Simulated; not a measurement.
This script for a relaxed scan of one distance of BH₄ (charge -1), SMILES [BH4-] with the program through its Python package holds a mistake.

`relaxed_scan_bh4.py`
```python
'''Relaxed scan of one distance in BH4(-).'''

import warnings

import dft as az
import numpy as np


def main() -> None:
    warnings.simplefilter('ignore', az.DeckWarning)

    geometry_ang = [
        ('B', (0.0001, 0.00017, -0.00011)),
        ('H', (0.68366, 0.99701, 0.21769)),
        ('H', (0.72634, -0.98849, -0.06707)),
        ('H', (-0.60041, 0.1397, -1.06336)),
        ('H', (-0.80969, -0.14838, 0.91285)),
    ]
    geometry = az.Crystal.molecule()
    for symbol, xyz in geometry_ang:
        geometry = geometry.atom(symbol, xyz)

    calc = geometry.calculation().basis(gaussian='def2-SVP').functional('hf').charge(-1)
    symbols = [site.symbol for site in geometry.cartesian_sites]
    pairs = [(0, 1), (0, 2), (0, 3), (0, 4)]
    print('held (A)   E (eV)        ', '  '.join(f'{symbols[i]}{i}-{symbols[j]}{j}' for i, j in pairs))
    for length in [1.13, 1.23, 1.33, 1.47, 1.66]:
        r = calc.relax(constraints=[az.DistanceConstraint((0, 3), at=length)], force_tolerance=0.02, max_steps=60).run(threads=1, backend='cpu').report
        xyz = np.array(r['positions_ang'])
        print(f'{length:6.2f} {r["energy_ev"]:14.5f}  ', '  '.join(f'{np.linalg.norm(xyz[i] - xyz[j]):.3f}' for i, j in pairs))


if __name__ == '__main__':
    main()
```

`python relaxed_scan_bh4.py` gives:
```text
held (A)   E (eV)         B0-H1  B0-H2  B0-H3  B0-H4
Traceback (most recent call last):
  File "relaxed_scan_bh4.py", line 34, in <module>
    main()
    ~~~~^^
  File "relaxed_scan_bh4.py", line 30, in main
    print(f'{length:6.2f} {r["energy_ev"]:14.5f}  ', '  '.join(f'{np.linalg.norm(xyz[i] - xyz[j]):.3f}' for i, j in pairs))
                           ~^^^^^^^^^^^^^
KeyError: 'energy_ev'
```

What is wrong, and how is it mended?

The fault: the report has no such key (the free energy stands under free_energy_ev). The change:

```diff
--- before
+++ after
@@ -29,3 +29,3 @@
         xyz = np.array(r['positions_ang'])
-        print(f'{length:6.2f} {r["energy_ev"]:14.5f}  ', '  '.join(f'{np.linalg.norm(xyz[i] - xyz[j]):.3f}' for i, j in pairs))
+        print(f'{length:6.2f} {r["free_energy_ev"]:14.5f}  ', '  '.join(f'{np.linalg.norm(xyz[i] - xyz[j]):.3f}' for i, j in pairs))
```

The mended script runs so:

```console
$ python relaxed_scan_bh4.py
held (A)   E (eV)         B0-H1  B0-H2  B0-H3  B0-H4
  1.13     -733.30783   1.257  1.257  1.130  1.257
  1.23     -733.47077   1.254  1.254  1.230  1.254
  1.33     -733.43075   1.251  1.251  1.330  1.251
  1.47     -733.19249   1.244  1.244  1.470  1.244
  1.66     -732.73758   1.235  1.235  1.660  1.235
```

Reading the output:
- Total energies depend on the basis set; only differences at equal settings carry meaning.
- The energies are electronic: no zero-point or thermal terms, and the basis set is short of its limit.
- Anions want diffuse functions, which this basis lacks.
- The script silences the warnings on its input, which a real study should read.
- Run time: 3.6 s on 1 thread of Arm Neoverse V1, with other jobs on the host, peak memory 0.15 GiB.
